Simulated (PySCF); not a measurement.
Match the calculated data to a structure.

All candidates are C4H8O.

| technique | computed result |
| --- | --- |
| Dipole | 1.60 D [CAM-B3LYP/def2-SVPD] |
| UV, first state | lowest singlet excitation: 6.80 eV (182 nm, f = 0.007) [TDDFT CAM-B3LYP/def2-SVPD] |
| Polarisability | 50.9 au [CAM-B3LYP/def2-SVPD] |
| Triplet | lowest triplet excitation (Tamm–Dancoff): 6.53 eV [TDA CAM-B3LYP/def2-SVPD] |
| Rotational structure | rotational constants A, B, C: 9.966, 4.452, 3.518 GHz [GFN2-xTB] |
| UV, strongest line | among the 8 lowest singlet transitions: S4 at 8.13 eV (152 nm, f = 0.034) [TDDFT CAM-B3LYP/def2-SVPD] |

Electronic properties: PySCF, gas phase, density fitting. Levels stand in brackets. The structure is a single GFN2-xTB conformer in the gas phase; no vibrational or solvent corrections.

**Question.** Which candidate is it?
A. `COC1CC1`
B. `OC1CCC1`
C. `C=C(C)OC`
D. `C/C=C/OC`

**Answer.** B. It is `OC1CCC1`. Numbering: `[OH:1][CH:2]1[CH2:3][CH2:4][CH2:5]1`. Its formula, C4H8O, gives 1 degree of unsaturation: 1 ring and 0 π bonds in the structure found. By its constants the optimised geometry is an asymmetric top.

The others, at the same levels:
- `COC1CC1` fails: its computed lowest singlet excitation is 7.17 eV (173 nm, f = 0.013) (against 6.80 eV), lowest triplet excitation (Tamm–Dancoff) is 7.03 eV (against 6.53 eV) and strongest line among the 8 lowest singlet transitions is S7 at 8.68 eV (143 nm, f = 0.044) (against S4 at 8.13 eV).
- `C/C=C/OC` fails: its computed lowest singlet excitation is 6.32 eV (196 nm, f = 0.020) (against 6.80 eV), lowest triplet excitation (Tamm–Dancoff) is 4.42 eV (against 6.53 eV) and strongest line among the 8 lowest singlet transitions is S4 at 7.03 eV (176 nm, f = 0.328) (against S4 at 8.13 eV).
- `C=C(C)OC` fails: its computed lowest singlet excitation is 6.45 eV (192 nm, f = 0.031) (against 6.80 eV), lowest triplet excitation (Tamm–Dancoff) is 4.56 eV (against 6.53 eV) and strongest line among the 8 lowest singlet transitions is S3 at 7.12 eV (174 nm, f = 0.311) (against S4 at 8.13 eV).

Each candidate is one conformer, not necessarily the lowest. Dipoles, sizes and rotational constants follow the conformer. The torsions of the flexible species, by atom-mapped SMILES:
- `[OH:1][CH:2]1[CH2:3][CH2:4][CH2:5]1`: H–O1–C2–C3 68°
- `[CH3:1][O:2][CH:3]1[CH2:4][CH2:5]1`: C1–O2–C3–C4 153°
- `[CH3:1]/[CH:2]=[CH:3]/[O:4][CH3:5]`: C2–C3–O4–C5 0°
- `[CH2:1]=[C:2]([CH3:3])[O:4][CH3:5]`: C1–C2–O4–C5 0°

Time and hardware: 4 timed runs behind this (TDDFT CAM-B3LYP/def2-SVPD; inputs of 13 atoms) took 18 to 23 s of wall time each, on one thread (processor not recorded).
